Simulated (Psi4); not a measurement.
**DSD-PBEP86/def2-SVP (density fitting for correlation) run of C4H5N (3-butenenitrile)**

Aim: the energy change on altering one bond length of C4H5N (3-butenenitrile) at DSD-PBEP86/def2-SVP (density fitting for correlation), from 2 runs. 

The results are computed with Psi4 1.11.

2 further runs of the same task are left out: 2 set aside as unsound or not needed.

## Step 1: Starting point

The species is C4H5N (10 atoms), meant as a singlet with charge 0. As SMILES, `C=CCC#N`. Geometry: relaxed at PBE0-D4/def2-TZVP. This is one conformer, not always the lowest.

Bond lengths: C1–C2 1.322 Å, C2–C3 1.502 Å, C3–C4 1.453 Å, C4–N5 1.149 Å, C1–H6 1.085 Å, C1–H7 1.083 Å, C2–H8 1.086 Å, C3–H9 1.096 Å, C3–H10 1.096 Å. Some angles: C1–C2–C3 125.6°, C2–C3–C4 113.9°, C3–C4–N5 179.2°, C1–C2–H8 120.3°, C3–C2–H8 114.1°, C2–C1–H6 121.8°, C2–C1–H7 120.8°, C2–C3–H9 110.1°, C2–C3–H10 110.1°, C4–C3–H9 108.3°.

## Step 2: A single-point energy at DSD-PBEP86/def2-SVP (density fitting for correlation)

The input, calc.dat:

```
memory 1.6 GB

molecule molecule1 {
  C     -1.129800    -0.688300    -0.726400
  C     -0.331500    -0.736700     0.326700
  C      0.719500     0.278700     0.674500
  C      0.811600     1.377200    -0.272100
  N      0.873900     2.238900    -1.029700
  H     -1.078900     0.123300    -1.444900
  H     -1.863000    -1.465500    -0.902800
  H     -0.403000    -1.561200     1.030500
  H      0.524400     0.697000     1.668600
  H      1.702000    -0.202800     0.738800
  units angstrom
  symmetry c1
  no_reorient
  no_com
}

set globals {
  basis def2-SVP
  puream true
  e_convergence 1e-09
  d_convergence 1e-08
  scf_type pk
  dft_radial_points 99
  dft_spherical_points 590
  num_frozen_docc 5
}

e_tot, wfn = energy("dsd-pbep86", return_wfn=True)
```

The run is started by

```sh
$ psi4 calc.dat calc.out -n 1
```

calc.out:

```text
Psi4 1.11 release

   => Loading Basis Set <=

    Name: DEF2-SVP
    Role: ORBITAL
    Keyword: BASIS

         ---------------------------------------------------------
                                   SCF
                              RKS Reference
                        1 Threads,   1525 MiB Core
         ---------------------------------------------------------

  ==> Geometry <==

    Molecular point group: c1
    Full point group: C1

    Geometry (in Angstrom), charge = 0, multiplicity = 1:

       Center              X                  Y                   Z               Mass
    ------------   -----------------  -----------------  -----------------  -----------------
         C           -1.129800000000    -0.688300000000    -0.726400000000    12.000000000000
         C           -0.331500000000    -0.736700000000     0.326700000000    12.000000000000
         C            0.719500000000     0.278700000000     0.674500000000    12.000000000000
         C            0.811600000000     1.377200000000    -0.272100000000    12.000000000000
         N            0.873900000000     2.238900000000    -1.029700000000    14.003074004430
         H           -1.078900000000     0.123300000000    -1.444900000000     1.007825032230
         H           -1.863000000000    -1.465500000000    -0.902800000000     1.007825032230
         H           -0.403000000000    -1.561200000000     1.030500000000     1.007825032230
         H            0.524400000000     0.697000000000     1.668600000000     1.007825032230
         H            1.702000000000    -0.202800000000     0.738800000000     1.007825032230

  Running in c1 symmetry.

  Rotational constants: A =      0.37518  B =      0.10981  C =      0.08630 [cm^-1]
  Rotational constants: A =  11247.72079  B =   3291.99479  C =   2587.35479 [MHz]
  Nuclear repulsion =  143.411191678267613

  Charge       = 0
  Multiplicity = 1
  Electrons    = 36
  Nalpha       = 18
  Nbeta        = 18

  ==> Algorithm <==

  SCF Algorithm Type is PK.
  DIIS enabled.
  MOM disabled.
  Fractional occupation disabled.
  Guess Type is SAD.
  Energy threshold   = 1.00e-09
  Density threshold  = 1.00e-08
  Integral threshold = 1.00e-12

  ==> Primary Basis <==

  Basis Set: DEF2-SVP
    Blend: DEF2-SVP
    Number of shells: 45
    Number of basis functions: 95
    Number of Cartesian functions: 100
    Spherical Harmonics?: true
    Max angular momentum: 2

  ==> DFT Potential <==

   => LibXC <=

    Version 7.1.2

   => Composite Functional: DSD-PBEP86 <=

    DSD-PBEP86 SCS Double Hybrid XC Functional (not dispersion corrected)

    Deriv               =              1
    GGA                 =           TRUE
    Meta                =          FALSE

    Exchange Hybrid     =           TRUE
    MP2 Hybrid          =           TRUE

   => Exchange Functionals <=

    0.2800     XC_GGA_X_PBE

   => Exact (HF) Exchange <=

    0.7200               HF

   => Correlation Functionals <=

    0.4400     XC_GGA_C_P86

   => MP2 Correlation <=

    MP2 SCS Hybrid      =           TRUE
    MP2 OS Alpha        =       0.510000
    MP2 SS Alpha        =       0.360000

   => LibXC Density Thresholds  <==

    XC_GGA_C_P86:  1.00E-15
    XC_GGA_X_PBE:  1.00E-15

   => Molecular Quadrature <=

    Radial Scheme          =       TREUTLER
    Pruning Scheme         =           NONE
    Nuclear Scheme         =       TREUTLER

    Blocking Scheme        =         OCTREE
    BS radius alpha        =              1
    Pruning alpha          =              1
    Radial Points          =             99
    Spherical Points       =            590
    Total Points           =         548237
    Total Blocks           =           3905
    Max Points             =            256
    Max Functions          =             94
    Weights Tolerance      =       1.00E-15

  ==> Integral Setup <==

  Using in-core PK algorithm.
   Calculation information:
      Number of atoms:                  10
      Number of AO shells:              45
      Number of primitives:             85
      Number of atomic orbitals:       100
      Number of basis functions:        95

      Integral cutoff                 1.00e-12
      Number of threads:                 1

  Performing in-core PK
  Using 20798160 doubles for integral storage.
  We computed 503686 shell quartets total.
  Whereas there are 536130 unique shell quartets.

  ==> DiskJK: Disk-Based J/K Matrices <==

    J tasked:                  Yes
    K tasked:                  Yes
    wK tasked:                  No
    Memory [MiB]:              621
    Schwarz Cutoff:          1E-12

  Cached 33.3% of DFT collocation blocks in 0.406 [GiB].

  Minimum eigenvalue in the overlap matrix is 6.7080767929E-04.
  Reciprocal condition number of the overlap matrix is 1.1426721852E-04.
    Using symmetric orthogonalization.

  ==> Pre-Iterations <==

  SCF Guess: Superposition of Atomic Densities via on-the-fly atomic UHF (no occupation information).

   -------------------------
    Irrep   Nso     Nmo
   -------------------------
     A         95      95
   -------------------------
    Total      95      95
   -------------------------

  ==> Iterations <==

                        Total Energy        Delta E     RMS |[F,P]|

   @RKS iter SAD:  -208.23998031468818   -2.08240e+02   0.00000e+00
   @RKS iter   1:  -209.02478520804510   -7.84805e-01   5.25720e-03 ADIIS/DIIS
   @RKS iter   2:  -209.08854186963251   -6.37567e-02   4.43453e-03 ADIIS/DIIS
   @RKS iter   3:  -209.16333965458873   -7.47978e-02   1.07999e-03 ADIIS/DIIS
   @RKS iter   4:  -209.16824265673105   -4.90300e-03   2.62554e-04 ADIIS/DIIS
   @RKS iter   5:  -209.16860921156331   -3.66555e-04   3.71685e-05 DIIS
   @RKS iter   6:  -209.16861819141116   -8.97985e-06   1.02638e-05 DIIS
   @RKS iter   7:  -209.16861890724704   -7.15836e-07   2.40008e-06 DIIS
   @RKS iter   8:  -209.16861895271214   -4.54651e-08   9.52730e-07 DIIS
   @RKS iter   9:  -209.16861895764956   -4.93742e-09   2.55032e-07 DIIS
   @RKS iter  10:  -209.16861895827913   -6.29569e-10   1.21391e-07 DIIS
   @RKS iter  11:  -209.16861895838807   -1.08940e-10   3.13664e-08 DIIS
   @RKS iter  12:  -209.16861895840253   -1.44667e-11   1.24283e-08 DIIS
   @RKS iter  13:  -209.16861895840594   -3.41061e-12   3.36942e-09 DIIS
  Energy and wave function converged.

  ==> Post-Iterations <==

   Electrons on quadrature grid:
      Ntotal   =   35.9999987679 ; deviation = -1.232e-06

    Orbital Energies [Eh]
    ---------------------

    Doubly Occupied:

       1A    -15.137302     2A    -10.923572     3A    -10.910336
       4A    -10.894290     5A    -10.877531     6A     -1.112606
       7A     -1.011007     8A     -0.903981     9A     -0.734607
      10A     -0.639084    11A     -0.603974    12A     -0.589019
      13A     -0.540311    14A     -0.494161    15A     -0.477510
      16A     -0.428410    17A     -0.428059    18A     -0.358588

    Virtual:

      19A      0.092079    20A      0.114550    21A      0.133879
      22A      0.150385    23A      0.172377    24A      0.188404
      25A      0.215449    26A      0.234355    27A      0.276617
      28A      0.337162    29A      0.378024    30A      0.450806
      31A      0.518202    32A      0.560073    33A      0.588453
      34A      0.619945    35A      0.655515    36A      0.660650
      37A      0.708439    38A      0.712202    39A      0.760630
      40A      0.763119    41A      0.770049    42A      0.787181
      43A      0.801476    44A      0.810607    45A      0.818129
      46A      0.836048    47A      0.853818    48A      0.929109
      49A      0.994723    50A      1.033415    51A      1.095188
      52A      1.142104    53A      1.220695    54A      1.264320
      55A      1.312956    56A      1.354719    57A      1.360436
      58A      1.405964    59A      1.595910    60A      1.688750
      61A      1.738498    62A      1.747301    63A      1.796016
      64A      1.796663    65A      1.829651    66A      1.900852
      67A      1.903322    68A      1.956344    69A      2.002671
      70A      2.029389    71A      2.051308    72A      2.097127
      73A      2.132722    74A      2.170243    75A      2.250243
      76A      2.317536    77A      2.406372    78A      2.416833
      79A      2.473586    80A      2.482686    81A      2.515239
      82A      2.588958    83A      2.627435    84A      2.736365
      85A      2.745153    86A      2.931036    87A      2.985986
      88A      3.015847    89A      3.102259    90A      3.194175
      91A      3.244601    92A      3.312862    93A      3.325406
      94A      3.563208    95A      3.763362

    Final Occupation by Irrep:
              A
    DOCC [    18 ]
    NA   [    18 ]
    NB   [    18 ]

  @RKS Final Energy:  -209.16861895840594

   => Energetics <=

    Nuclear Repulsion Energy =            143.4111916782676133
    One-Electron Energy =                -564.8397315938211705
    Two-Electron Energy =                 220.9084805107554530
    DFT Exchange-Correlation Energy =      -8.6485595536078819
    Empirical Dispersion Energy =           0.0000000000000000
    VV10 Nonlocal Energy =                  0.0000000000000000
    Total Energy =                       -209.1686189584059434

Computation Completed

Properties will be evaluated at   0.000000,   0.000000,   0.000000 [a0]

Properties computed using the SCF density matrix

 Multipole Moments:

 ------------------------------------------------------------------------------------
     Multipole            Electronic (a.u.)      Nuclear  (a.u.)        Total (a.u.)
 ------------------------------------------------------------------------------------

 L = 1.  Multiply by 2.5417464519 to convert [e a0] to [Debye]
 Dipole X            :        -10.3637168           10.2377803           -0.1259365
 Dipole Y            :        -28.8391720           27.6816531           -1.1575189
 Dipole Z            :         12.4925402          -11.5301640            0.9623763
 Magnitude           :                                                    1.5105887

 ------------------------------------------------------------------------------------

	total time  =         30 seconds =       0.50 minutes

   => Loading Basis Set <=

    Name: (DEF2-SVP AUX)
    Role: RIFIT
    Keyword: DF_BASIS_MP2

	 --------------------------------------------------------
	                          DF-MP2
	      2nd-Order Density-Fitted Moller-Plesset Theory
	              RMP2 Wavefunction,   1 Threads

	 --------------------------------------------------------

   => Auxiliary Basis Set <=

  Basis Set: (DEF2-SVP AUX)
    Blend: DEF2-SVP-RI
    Number of shells: 110
    Number of basis functions: 310
    Number of Cartesian functions: 350
    Spherical Harmonics?: true
    Max angular momentum: 3

	 --------------------------------------------------------
	                 NBF =    95, NAUX =   310
	 --------------------------------------------------------
	   CLASS    FOCC     OCC    AOCC    AVIR     VIR    FVIR
	   PAIRS       5      18      13      77      77       0
	 --------------------------------------------------------

	-----------------------------------------------------------
	 ==================> DF-MP2 Energies <====================
	-----------------------------------------------------------
	 Reference Energy          =    -209.1686189584059434 [Eh]
	 Singles Energy            =      -0.0000000000000000 [Eh]
	 Same-Spin Energy          =      -0.1908227794215594 [Eh]
	 Opposite-Spin Energy      =      -0.5770886146819767 [Eh]
	 Correlation Energy        =      -0.7679113941035361 [Eh]
	 Total Energy              =    -209.9365303525094930 [Eh]
	-----------------------------------------------------------
	 ================> DF-SCS-MP2 Energies <==================
	-----------------------------------------------------------
	 SCS Same-Spin Scale       =       0.3600000000000000 [-]
	 SCS Opposite-Spin Scale   =       0.5100000000000000 [-]
	 SCS Same-Spin Energy      =      -0.0686962005917614 [Eh]
	 SCS Opposite-Spin Energy  =      -0.2943151934878081 [Eh]
	 SCS Correlation Energy    =      -0.7561139307588918 [Eh]
	 SCS Total Energy          =    -209.9247328891648294 [Eh]
	-----------------------------------------------------------

    DSD-PBEP86 Energy Summary
    -------------------------
    DFT Reference Energy                  =  -209.1686189584059434
    Scaled MP2 Correlation                =    -0.3630113940795695
    @Final double-hybrid DFT total energy =  -209.5316303524855073

	total time  =          0 seconds =       0.00 minutes

    Psi4 run time: 0:00:30.69
```

Run time: 32 s. Hardware: 1 thread of Intel Xeon Platinum 8259CL at 2.50GHz (Skylake/Cascade Lake), shared host; peak memory 0.82 GiB.

(Part 1 of 2 ends here.)
